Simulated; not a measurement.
The volume per atom in a series of structures.

Cell A: Ni (fcc, Fm-3m), 1 atom in the cell; spin state with PBE: net moment 0.6 μB a cell, k-point mesh 30×30×30 on the run's own vectors.
```xyz
1
Lattice="0.0000 1.7603 1.7603 1.7603 0.0000 1.7603 1.7603 1.7603 0.0000" Properties=species:S:1:pos:R:3 pbc="T T T"
Ni     0.0000     0.0000     0.0000
```

Cell B: Ni (diamond, Fd-3m), 2 atoms in the cell; this is a structure built by hand that this text hasn't matched to a measured one; spin state with PBE: parallel moments, net moment 1.6 μB a cell, k-point mesh 20×20×20 on the run's own vectors.
```
CELL_PARAMETERS angstrom
      0.00000     2.55233     2.55233
      2.55233     0.00000     2.55233
      2.55233     2.55233     0.00000
ATOMIC_POSITIONS crystal
  Ni 0.75000 0.75000 0.75000
  Ni 0.50000 0.50000 0.50000
```

Computed with an electronic-structure code (plane waves, PAW), the program's default PAW set. Each column's cells are at rest at that level. Cells are local rest points, mostly with their start's symmetry. The meshes named are those of the closing points.

Values (Å³):

```json
[
 {"cell": "A", "PBE": "10.91", "r2SCAN (own geometry)": "10.53"},
 {"cell": "B", "PBE": "16.63", "r2SCAN (own geometry)": "15.91"}
]
```

With PBE the value of B exceeds that of A by 5.72 Å³. With r2SCAN (own geometry) the value of B exceeds that of A by 5.38 Å³.

The program is an electronic-structure code.
